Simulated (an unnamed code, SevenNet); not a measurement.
Equilibrium volume per atom of chalcopyrite CuGaS2 at several levels of theory

No measured value is used here.

```tsv
level (code)	value (Å³/atom)
SevenNet-l3i5 (SevenNet)	19.09
LDA (unnamed code)	17.71
PBE (unnamed code)	19.18
PBEsol (unnamed code)	18.27
RPBE (unnamed code)	19.87
PBE-D3(BJ) (unnamed code)	18.46
PBEsol-D3(BJ) (unnamed code)	17.76
rVV10 (unnamed code)	19.41
r²SCAN-D4 (unnamed code)	18.35
```

Cutoffs differ between the levels. The unnamed code's density-functional and Hartree–Fock values are scalar-relativistic unless marked +SOC, with PAW data made under PBE.

Machine-learned potentials (SevenNet-l3i5) are trained on DFT data, which may include these solids.

The unnamed code is a first-principles code.
